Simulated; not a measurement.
Pulling on the B1–H2 bond in BH3 (SMILES B) (multiplicity 1 held, fragments rigid). Energies count from the point at 1.189 Å.
Geometry at that point (charge 0, multiplicity 1):
```xyz
4

B      0.0000     0.0000     0.0000
H     -0.1273     1.1826    -0.0014
H     -0.9604    -0.7015    -0.0150
H      1.0877    -0.4811     0.0164
```

R- and RO- levels are restricted; in cc, def2 and unpolarised 6-31G sets they are followed outwards from rest. U- levels take the lowest unrestricted solution at each point, which mixes spins at long bonds. Active spaces are followed from a long bond inwards. Full CI gives the lowest state of the spin. Levels need not reach the same state.

Cores are frozen in the correlated methods.

The values were computed with an electronic-structure code (Gaussian orbitals). Values without a source in brackets are computed.

```json
[
 {"level": "U-HF/cc-pVDZ", "energy at R = 3.806 Å (kcal/mol)": "87.36"},
 {"level": "R-MP2/cc-pVDZ", "energy at R = 3.806 Å (kcal/mol)": "143.93"},
 {"level": "U-MP2/cc-pVDZ", "energy at R = 3.806 Å (kcal/mol)": "103.46"},
 {"level": "R-SCS-MP2/cc-pVDZ", "energy at R = 3.806 Å (kcal/mol)": "137.56"},
 {"level": "U-SCS-MP2/cc-pVDZ", "energy at R = 3.806 Å (kcal/mol)": "105.72"},
 {"level": "U-CCSD(T)/cc-pVDZ", "energy at R = 3.806 Å (kcal/mol)": "106.29"},
 {"level": "R-CCSDT(Q)/cc-pVDZ", "energy at R = 3.806 Å (kcal/mol)": "105.62"},
 {"level": "CASSCF(2,2)/cc-pVDZ", "energy at R = 3.806 Å (kcal/mol)": "…"},
 {"level": "FCI/cc-pVDZ", "energy at R = 3.806 Å (kcal/mol)": "105.82"}
]
```

Q: Fill in the missing entries.

A: 
- CASSCF(2,2)/cc-pVDZ, energy at R = 3.806 Å (kcal/mol): 95.75

Doubts at one or more of the structures used: a spin-contaminated determinant (U-HF/cc-pVDZ, U-MP2/cc-pVDZ, U-SCS-MP2/cc-pVDZ, U-CCSD(T)/cc-pVDZ); a restricted determinant that unrestricted orbitals would lower (R-MP2/cc-pVDZ, R-SCS-MP2/cc-pVDZ, R-CCSDT(Q)/cc-pVDZ); other coupled-cluster roots lie near (R-CCSDT(Q)/cc-pVDZ); T1 above 0.05 (R-CCSDT(Q)/cc-pVDZ).

The program is a quantum-chemistry and plane-wave code.
